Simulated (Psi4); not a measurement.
**PBE/pcseg-1 (sweep point 2) run of SiHClO (SMILES O[Si]Cl)**

What is the vertical ionisation energy of SiHClO at PBE/pcseg-1 (sweep point 2)? The job is set up through a Python script.

Program for the calculation: Psi4 1.11.

### 1 The system as given

SiHClO has 4 atoms, charge 0, and is taken as a singlet. SMILES: `O[Si]Cl`. The shape is that of a PBE0-D4/def2-TZVP optimisation.

Bond lengths: O1–Si2 1.637 Å, Si2–Cl3 2.110 Å, O1–H4 0.963 Å. Angles: O1–Si2–Cl3 101.3°, Si2–O1–H4 120.4°.

### 2 The energy at PBE/pcseg-1 (sweep point 2)

The input, clhosi.py:

```python
import psi4

psi4.set_memory(1600000000)
psi4.set_num_threads(1)
psi4.set_output_file('output.dat', False)

m = psi4.geometry("""
O     -1.72305228     0.85075470    -0.58335845
Si    -0.82051908    -1.49231672     1.22265280
Cl     3.14129174    -1.32469801     0.79633059
H     -0.49284057     1.85268749    -1.47398638
units au
symmetry c1
""")

psi4.set_options({
    'basis': 'pcseg-1',
    'puream': True,
    'scf_type': 'pk',
    'dft_radial_points': 99,
    'dft_spherical_points': 590,
})

e, wfn = psi4.energy("pbe", return_wfn=True)
print('E =', round(e, 9))
```

On the command line:

```sh
$ python clhosi.py
```

output.dat:

```text
Psi4 1.11 release

   => Loading Basis Set <=

    Name: PCSEG-1
    Role: ORBITAL
    Keyword: BASIS

         ---------------------------------------------------------
                                   SCF
                              RKS Reference
                        1 Threads,   1525 MiB Core
         ---------------------------------------------------------

  ==> Geometry <==

    Molecular point group: c1
    Full point group: C1

    Geometry (in Bohr), charge = 0, multiplicity = 1:

       Center              X                  Y                   Z               Mass
    ------------   -----------------  -----------------  -----------------  -----------------
         O           -2.458963285376     1.758822444233    -1.224227679409    15.994914619570
         SI          -1.556430085376    -0.584248975767     0.581783570591    27.976926534650
         CL           2.405380734624    -0.416630265767     0.155461360591    34.968852682000
         H           -1.228751575376     2.760755234233    -2.114855609409     1.007825032230

  Running in c1 symmetry.

  Rotational constants: A =      0.72466  B =      0.15170  C =      0.12544 [cm^-1]
  Rotational constants: A =  21724.85914  B =   4547.83275  C =   3760.59775 [MHz]
  Nuclear repulsion =  131.427828356113906

  Charge       = 0
  Multiplicity = 1
  Electrons    = 40
  Nalpha       = 20
  Nbeta        = 20

  ==> Algorithm <==

  SCF Algorithm Type is PK.
  DIIS enabled.
  MOM disabled.
  Fractional occupation disabled.
  Guess Type is SAD.
  Energy threshold   = 1.00e-06
  Density threshold  = 1.00e-06
  Integral threshold = 1.00e-12

  ==> Primary Basis <==

  Basis Set: PCSEG-1
    Blend: PCSEG-1
    Number of shells: 25
    Number of basis functions: 55
    Number of Cartesian functions: 58
    Spherical Harmonics?: true
    Max angular momentum: 2

  ==> DFT Potential <==

   => LibXC <=

    Version 7.1.2

   => Composite Functional: PBE <=

    PBE GGA Exchange-Correlation Functional

    Deriv               =              1
    GGA                 =           TRUE
    Meta                =          FALSE

    Exchange Hybrid     =          FALSE
    MP2 Hybrid          =          FALSE

   => Exchange Functionals <=

    1.0000     XC_GGA_X_PBE

   => Correlation Functionals <=

    1.0000     XC_GGA_C_PBE

   => LibXC Density Thresholds  <==

    XC_GGA_C_PBE:  1.00E-12
    XC_GGA_X_PBE:  1.00E-15

   => Molecular Quadrature <=

    Radial Scheme          =       TREUTLER
    Pruning Scheme         =           NONE
    Nuclear Scheme         =       TREUTLER

    Blocking Scheme        =         OCTREE
    BS radius alpha        =              1
    Pruning alpha          =              1
    Radial Points          =             99
    Spherical Points       =            590
    Total Points           =         223416
    Total Blocks           =           1685
    Max Points             =            256
    Max Functions          =             54
    Weights Tolerance      =       1.00E-15

  ==> Integral Setup <==

  Using in-core PK algorithm.
   Calculation information:
      Number of atoms:                   4
      Number of AO shells:              25
      Number of primitives:             62
      Number of atomic orbitals:        58
      Number of basis functions:        55

      Integral cutoff                 1.00e-12
      Number of threads:                 1

  Performing in-core PK
  Using 2373140 doubles for integral storage.
  We computed 49041 shell quartets total.
  Whereas there are 52975 unique shell quartets.

  ==> DiskJK: Disk-Based J/K Matrices <==

    J tasked:                  Yes
    K tasked:                   No
    wK tasked:                  No
    Memory [MiB]:              845
    Schwarz Cutoff:          1E-12

  Cached 100.0% of DFT collocation blocks in 0.292 [GiB].

  Minimum eigenvalue in the overlap matrix is 3.0737781524E-02.
  Reciprocal condition number of the overlap matrix is 7.6544704984E-03.
    Using symmetric orthogonalization.

  ==> Pre-Iterations <==

  SCF Guess: Superposition of Atomic Densities via on-the-fly atomic UHF (no occupation information).

   -------------------------
    Irrep   Nso     Nmo
   -------------------------
     A         55      55
   -------------------------
    Total      55      55
   -------------------------

  ==> Iterations <==

                        Total Energy        Delta E     RMS |[F,P]|

   @RKS iter SAD:  -824.81057813908615   -8.24811e+02   0.00000e+00
   @RKS iter   1:  -824.88002995055740   -6.94518e-02   1.42780e-02 ADIIS/DIIS
   @RKS iter   2:  -822.96498633773604    1.91504e+00   3.66909e-02 ADIIS/DIIS
   @RKS iter   3:  -825.09204287525745   -2.12706e+00   4.31773e-03 ADIIS/DIIS
   @RKS iter   4:  -825.11793530925070   -2.58924e-02   2.16774e-03 ADIIS/DIIS
   @RKS iter   5:  -825.12673177888132   -8.79647e-03   6.73857e-04 ADIIS/DIIS
   @RKS iter   6:  -825.12767471726784   -9.42938e-04   1.67205e-04 ADIIS/DIIS
   @RKS iter   7:  -825.12772179372257   -4.70765e-05   4.21222e-05 DIIS
   @RKS iter   8:  -825.12772418312920   -2.38941e-06   7.31860e-06 DIIS
   @RKS iter   9:  -825.12772424935906   -6.62299e-08   1.56706e-06 DIIS
   @RKS iter  10:  -825.12772425312755   -3.76849e-09   3.10737e-07 DIIS
  Energy and wave function converged.

  ==> Post-Iterations <==

   Electrons on quadrature grid:
      Ntotal   =   39.9999990848 ; deviation = -9.152e-07

    Orbital Energies [Eh]
    ---------------------

    Doubly Occupied:

       1A   -100.638083     2A    -65.457854     3A    -18.784709
       4A     -9.164408     5A     -6.989265     6A     -6.985125
       7A     -6.983533     8A     -5.109180     9A     -3.525524
      10A     -3.523856    11A     -3.518785    12A     -0.958746
      13A     -0.752422    14A     -0.533877    15A     -0.421823
      16A     -0.347470    17A     -0.345142    18A     -0.301126
      19A     -0.293272    20A     -0.242761

    Virtual:

      21A     -0.107549    22A     -0.023649    23A      0.001470
      24A      0.045899    25A      0.138054    26A      0.149372
      27A      0.160634    28A      0.238569    29A      0.306487
      30A      0.350237    31A      0.358388    32A      0.421371
      33A      0.458257    34A      0.521944    35A      0.550193
      36A      0.581303    37A      0.588954    38A      0.664113
      39A      0.667651    40A      0.744952    41A      0.773702
      42A      0.778831    43A      0.805546    44A      0.901849
      45A      0.976819    46A      1.104090    47A      1.396004
      48A      1.582075    49A      1.785648    50A      2.169347
      51A      2.277288    52A      2.462017    53A      2.592089
      54A      2.769315    55A      3.357313

    Final Occupation by Irrep:
              A
    DOCC [    20 ]
    NA   [    20 ]
    NB   [    20 ]

  @RKS Final Energy:  -825.12772425312755

   => Energetics <=

    Nuclear Repulsion Energy =            131.4278283561139062
    One-Electron Energy =               -1402.4620561860240286
    Two-Electron Energy =                 503.6168869683261846
    DFT Exchange-Correlation Energy =     -57.7103833915435800
    Empirical Dispersion Energy =           0.0000000000000000
    VV10 Nonlocal Energy =                  0.0000000000000000
    Total Energy =                       -825.1277242531275533

Computation Completed

Properties will be evaluated at   0.000000,   0.000000,   0.000000 [a0]

Properties computed using the SCF density matrix

 Multipole Moments:

 ------------------------------------------------------------------------------------
     Multipole            Electronic (a.u.)      Nuclear  (a.u.)        Total (a.u.)
 ------------------------------------------------------------------------------------

 L = 1.  Multiply by 2.5417464519 to convert [e a0] to [Debye]
 Dipole X            :          1.6647909           -1.7990066           -0.1342156
 Dipole Y            :         -1.2179169            1.5691346            0.3512177
 Dipole Z            :          0.8504283           -1.1208639           -0.2704357
 Magnitude           :                                                    0.4631448

 ------------------------------------------------------------------------------------

	total time  =          7 seconds =       0.12 minutes
```

The script printed:

```text
E = -825.127724253
```

It took 8.4 s on 1 thread of Intel Xeon Platinum 8488C (Sapphire Rapids), shared host; peak memory 0.53 GiB.

### 3 The doublet cation

The input, clhosi.py:

```python
import psi4

psi4.set_memory(1600000000)
psi4.set_num_threads(1)
psi4.set_output_file('run.log', False)

geom = psi4.geometry("""
1 2
O     -1.72305228     0.85075470    -0.58335845
Si    -0.82051908    -1.49231672     1.22265280
Cl     3.14129174    -1.32469801     0.79633059
H     -0.49284057     1.85268749    -1.47398638
units au
symmetry c1
""")

psi4.set_options({
    'reference': 'uks',
    'puream': True,
    'scf_type': 'pk',
    'dft_radial_points': 99,
    'dft_spherical_points': 590,
    'maxiter': 150,
})

e = psi4.energy('pbe/pcseg-1', molecule=geom)
print(f'pbe/pcseg-1 energy: {e:.10f} Eh')
```

On the command line:

```sh
$ python clhosi.py
```

run.log:

```text
INFO     [psi4.driver.driver:534] Return energy(): -824.7628339390096

    h
    h
    h

    -----------------------------------------------------------------------

    Memory:     1.5 GiB
    Threads:    1
                ecpint, einsums, f̶o̶r̶t̶e̶, gauxc, gcp, g̶d̶m̶a̶, geometric, g̶p̶u̶_̶d̶f̶c̶c̶,
                i̶n̶t̶e̶g̶r̶a̶t̶o̶r̶x̶x̶, i̶p̶i̶, libefp, m̶d̶i̶, m̶p̶2̶d̶, m̶r̶c̶c̶, ooo,
                o̶p̶e̶n̶f̶e̶r̶m̶i̶o̶n̶p̶s̶i̶4̶, pcmsolver, p̶s̶i̶4̶f̶o̶c̶k̶c̶i̶, p̶s̶i̶x̶a̶s̶,
                p̶y̶e̶i̶n̶s̶u̶m̶s̶, r̶e̶s̶p̶, s̶i̶m̶i̶n̶t̶, s̶n̶s̶m̶p̶2̶,
                v̶2̶r̶d̶m̶_̶c̶a̶s̶s̶c̶f̶

   => Loading Basis Set <=

    Name: PCSEG-1
    Role: ORBITAL
    Keyword: BASIS

         ---------------------------------------------------------
                                   SCF
                              UKS Reference
                        1 Threads,   1525 MiB Core
         ---------------------------------------------------------

  ==> Geometry <==

    Molecular point group: c1
    Full point group: C1

    Geometry (in Bohr), charge = 1, multiplicity = 2:

       Center              X                  Y                   Z               Mass
    ------------   -----------------  -----------------  -----------------  -----------------
         O           -2.458963285376     1.758822444233    -1.224227679409    15.994914619570
         SI          -1.556430085376    -0.584248975767     0.581783570591    27.976926534650
         CL           2.405380734624    -0.416630265767     0.155461360591    34.968852682000
         H           -1.228751575376     2.760755234233    -2.114855609409     1.007825032230

  Running in c1 symmetry.

  Rotational constants: A =      0.72466  B =      0.15170  C =      0.12544 [cm^-1]
  Rotational constants: A =  21724.85914  B =   4547.83275  C =   3760.59775 [MHz]
  Nuclear repulsion =  131.427828356113906

  Charge       = 1
  Multiplicity = 2
  Electrons    = 39
  Nalpha       = 20
  Nbeta        = 19

  ==> Algorithm <==

  SCF Algorithm Type is PK.
  DIIS enabled.
  MOM disabled.
  Fractional occupation disabled.
  Guess Type is SAD.
  Energy threshold   = 1.00e-06
  Density threshold  = 1.00e-06
  Integral threshold = 1.00e-12

  ==> Primary Basis <==

  Basis Set: PCSEG-1
    Blend: PCSEG-1
    Number of shells: 25
    Number of basis functions: 55
    Number of Cartesian functions: 58
    Spherical Harmonics?: true
    Max angular momentum: 2

  ==> DFT Potential <==

   => LibXC <=

    Version 7.1.2

   => Composite Functional: PBE <=

    PBE GGA Exchange-Correlation Functional

    Deriv               =              1
    GGA                 =           TRUE
    Meta                =          FALSE

    Exchange Hybrid     =          FALSE
    MP2 Hybrid          =          FALSE

   => Exchange Functionals <=

    1.0000     XC_GGA_X_PBE

   => Correlation Functionals <=

    1.0000     XC_GGA_C_PBE

   => LibXC Density Thresholds  <==

    XC_GGA_C_PBE:  1.00E-12
    XC_GGA_X_PBE:  1.00E-15

   => Molecular Quadrature <=

    Radial Scheme          =       TREUTLER
    Pruning Scheme         =           NONE
    Nuclear Scheme         =       TREUTLER

    Blocking Scheme        =         OCTREE
    BS radius alpha        =              1
    Pruning alpha          =              1
    Radial Points          =             99
    Spherical Points       =            590
    Total Points           =         223416
    Total Blocks           =           1685
    Max Points             =            256
    Max Functions          =             54
    Weights Tolerance      =       1.00E-15

  ==> Integral Setup <==

  Using in-core PK algorithm.
   Calculation information:
      Number of atoms:                   4
      Number of AO shells:              25
      Number of primitives:             62
      Number of atomic orbitals:        58
      Number of basis functions:        55

      Integral cutoff                 1.00e-12
      Number of threads:                 1

  Performing in-core PK
  Using 2373140 doubles for integral storage.
  We computed 49041 shell quartets total.
  Whereas there are 52975 unique shell quartets.

  ==> DiskJK: Disk-Based J/K Matrices <==

    J tasked:                  Yes
    K tasked:                   No
    wK tasked:                  No
    Memory [MiB]:              845
    Schwarz Cutoff:          1E-12

  Cached 100.0% of DFT collocation blocks in 0.292 [GiB].

  Minimum eigenvalue in the overlap matrix is 3.0737781524E-02.
  Reciprocal condition number of the overlap matrix is 7.6544704984E-03.
    Using symmetric orthogonalization.

  ==> Pre-Iterations <==

  SCF Guess: Superposition of Atomic Densities via on-the-fly atomic UHF (no occupation information).

   -------------------------
    Irrep   Nso     Nmo
   -------------------------
     A         55      55
   -------------------------
    Total      55      55
   -------------------------

  ==> Iterations <==

                        Total Energy        Delta E     RMS |[F,P]|

   @UKS iter SAD:  -824.81057813908615   -8.24811e+02   0.00000e+00
   @UKS iter   1:  -824.53889818371624    2.71680e-01   1.35746e-02 DIIS/ADIIS
   @UKS iter   2:  -820.99097542731852    3.54792e+00   4.29200e-02 DIIS/ADIIS
   @UKS iter   3:  -824.71072685871798   -3.71975e+00   5.57007e-03 DIIS/ADIIS
   @UKS iter   4:  -824.71417087976567   -3.44402e-03   4.53698e-03 DIIS/ADIIS
   @UKS iter   5:  -824.76135857828024   -4.71877e-02   7.92091e-04 DIIS/ADIIS
   @UKS iter   6:  -824.76268228881509   -1.32371e-03   2.65891e-04 DIIS/ADIIS
   @UKS iter   7:  -824.76283012994327   -1.47841e-04   3.97417e-05 DIIS
   @UKS iter   8:  -824.76283364916367   -3.51922e-06   1.15542e-05 DIIS
   @UKS iter   9:  -824.76283387487581   -2.25712e-07   5.43478e-06 DIIS
   @UKS iter  10:  -824.76283393900962   -6.41338e-08   7.95725e-07 DIIS
  Energy and wave function converged.

  ==> Post-Iterations <==

   Electrons on quadrature grid:
      Nalpha   =   19.9999995225 ; deviation = -4.775e-07
      Nbeta    =   18.9999995124 ; deviation = -4.876e-07
      Ntotal   =   38.9999990349 ; deviation = -9.651e-07

   @Spin Contamination Metric:   3.816858115E-03
   @S^2 Expected:                7.500000000E-01
   @S^2 Observed:                7.538168581E-01
   @S   Expected:                5.000000000E-01
   @S   Observed:                5.000000000E-01

    Orbital Energies [Eh]
    ---------------------

    Alpha Occupied:

       1A   -100.905936     2A    -65.785251     3A    -19.032109
       4A     -9.429435     5A     -7.259520     6A     -7.247888
       7A     -7.247488     8A     -5.429946     9A     -3.846738
      10A     -3.844600    11A     -3.842061    12A     -1.201582
      13A     -1.009797    14A     -0.785445    15A     -0.677743
      16A     -0.594122    17A     -0.585343    18A     -0.545759
      19A     -0.540340    20A     -0.529347

    Alpha Virtual:

      21A     -0.374077    22A     -0.281550    23A     -0.230975
      24A     -0.154577    25A     -0.083226    26A     -0.065343
      27A     -0.052959    28A      0.008782    29A      0.092940
      30A      0.116558    31A      0.116880    32A      0.178061
      33A      0.196535    34A      0.233366    35A      0.298387
      36A      0.335885    37A      0.353832    38A      0.417794
      39A      0.418715    40A      0.494807    41A      0.511862
      42A      0.515909    43A      0.581595    44A      0.664019
      45A      0.748505    46A      0.840963    47A      1.170599
      48A      1.357613    49A      1.558191    50A      1.929372
      51A      2.050652    52A      2.228255    53A      2.363907
      54A      2.528422    55A      3.128886

    Beta Occupied:

       1A   -100.904049     2A    -65.782159     3A    -19.030776
       4A     -9.427692     5A     -7.254866     6A     -7.246831
       7A     -7.245840     8A     -5.425641     9A     -3.842628
      10A     -3.840026    11A     -3.836243    12A     -1.198377
      13A     -0.999798    14A     -0.775551    15A     -0.666924
      16A     -0.584415    17A     -0.582134    18A     -0.537260
      19A     -0.529276

    Beta Virtual:

      20A     -0.484108    21A     -0.345742    22A     -0.252253
      23A     -0.213070    24A     -0.147990    25A     -0.074529
      26A     -0.041551    27A     -0.037439    28A      0.020523
      29A      0.102965    30A      0.132948    31A      0.137987
      32A      0.194761    33A      0.215037    34A      0.261116
      35A      0.321347    36A      0.347441    37A      0.364995
      38A      0.425550    39A      0.426007    40A      0.511365
      41A      0.526649    42A      0.533857    43A      0.585285
      44A      0.671736    45A      0.754714    46A      0.856526
      47A      1.173627    48A      1.360093    49A      1.561291
      50A      1.932305    51A      2.054269    52A      2.232084
      53A      2.365933    54A      2.534306    55A      3.132440

    Final Occupation by Irrep:
              A
    DOCC [    19 ]
    SOCC [     1 ]
    NA   [    20 ]
    NB   [    19 ]

  @UKS Final Energy:  -824.76283393900962

   => Energetics <=

    Nuclear Repulsion Energy =            131.4278283561139062
    One-Electron Energy =               -1391.6540552045983077
    Two-Electron Energy =                 492.8599741941148409
    DFT Exchange-Correlation Energy =     -57.3965812846399288
    Empirical Dispersion Energy =           0.0000000000000000
    VV10 Nonlocal Energy =                  0.0000000000000000
    Total Energy =                       -824.7628339390096244

  UHF NO Occupations:
  HONO-2 :   18  A 1.9991974
  HONO-1 :   19  A 1.9990115
  HONO-0 :   20  A 1.0000000
  LUNO+0 :   21  A 0.0009885
  LUNO+1 :   22  A 0.0008026
  LUNO+2 :   23  A 0.0000534
  LUNO+3 :   24  A 0.0000355

Computation Completed

Properties will be evaluated at   0.000000,   0.000000,   0.000000 [a0]

Properties computed using the SCF density matrix

 Multipole Moments:

 ------------------------------------------------------------------------------------
     Multipole            Electronic (a.u.)      Nuclear  (a.u.)        Total (a.u.)
 ------------------------------------------------------------------------------------

 L = 1.  Multiply by 2.5417464519 to convert [e a0] to [Debye]
 Dipole X            :          0.9723084           -1.7990066           -0.8266982
 Dipole Y            :         -1.7404670            1.5691346           -0.1713324
 Dipole Z            :          1.3191248           -1.1208639            0.1982609
 Magnitude           :                                                    0.8672324

 ------------------------------------------------------------------------------------

	total time  =          9 seconds =       0.15 minutes
```

On the terminal:

```text
pbe/pcseg-1 energy: -824.7628339390 Eh
```

Wall time 11 s (1 thread of Intel Xeon Platinum 8488C (Sapphire Rapids), shared host); peak memory 0.54 GiB.

### 4 Outcome

At PBE/pcseg-1 (sweep point 2):

| quantity | value |
| --- | --- |
| singlet SiHClO: total energy | -825.12772 Eh |
| singlet SiHClO: dipole moment | 1.18 D |
| singlet SiHClO: HOMO energy | -6.61 eV |
| singlet SiHClO: LUMO energy | -2.93 eV |
| singlet SiHClO: HOMO–LUMO gap | 3.68 eV |
| doublet cation: total energy | -824.76283 Eh |
| doublet cation: HOMO energy (highest over α and β) | -14.40 eV |
| doublet cation: LUMO energy (lowest over α and β) | -13.17 eV |
| doublet cation: ⟨S²⟩ | 0.754 |
| vertical ionisation energy (to the doublet cation) | 9.929 eV |

Removing an electron at fixed nuclei costs 9.93 eV (958 kJ/mol). The negative HOMO energy of the first species, 6.61 eV, lies 3.32 eV below that difference.
